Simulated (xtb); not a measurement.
xtb input:

```bash
xtb mol.xyz --gfn 1 --sp --chrg 0 --uhf 1
```
mol.xyz:
```
9

C     -0.00233672    -0.01320033     0.40656095
C      0.00434316    -0.80707826    -0.83785496
C      0.00558042     0.70710030    -0.90415124
C     -0.00965178     0.02786477     1.68743715
H     -0.90729426    -1.32815147    -1.10616783
H      0.91840434    -1.32918531    -1.09570815
H      0.92166364     1.20832260    -1.19218898
H     -0.90657413     1.20935788    -1.20266321
H     -0.01381006     0.75153746     2.48477683
```

Which total energy does the run end on?

-10.99294 Eh (GFN1-xTB).
